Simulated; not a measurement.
A run for the program: R-CCSD(T)/aug-cc-pV(T+d)Z on H2S (SMILES S) with ghost functions, monomers drawn apart or pushed together. Files ending in .json are basis or fitting sets from the Basis Set Exchange.

Input:
```yaml
crystal:
  periodic: [false, false, false]
  atoms:
    - {symbol: S, position_ang: [1.13284931, -0.40139700, 4.06392384]}
    - {symbol: H, position_ang: [-0.12090706, -0.41682332, 4.54375326]}
    - {symbol: H, position_ang: [0.71069501, -0.20388795, 2.80290535]}
basis:
  gaussian:
    orbitals: aug-cc-pV_T+d_Z.json
    ghost_atoms:
      - {symbol: C, position_ang: [-0.51234001, 0.75207879, 0.16926741]}
      - {symbol: C, position_ang: [-0.53787904, -0.43811175, 0.04183468]}
      - {symbol: H, position_ang: [-0.48873917, 1.80894133, 0.28203755]}
      - {symbol: H, position_ang: [-0.55901637, -1.49513684, -0.06996272]}
magnetization: {spin_polarized: false}
correlation: {method: ccsd_t, electrons: outside_noble_gas}
scf: {lower_state_search: off}
```

Predict the final total energy.

-398.9438 hartree (reference determinant -398.7158, T1 diagnostic 0.010).

How many basis functions does it have, and what does it roughly cost on one machine?

239 functions; around 60 core-seconds (rough).
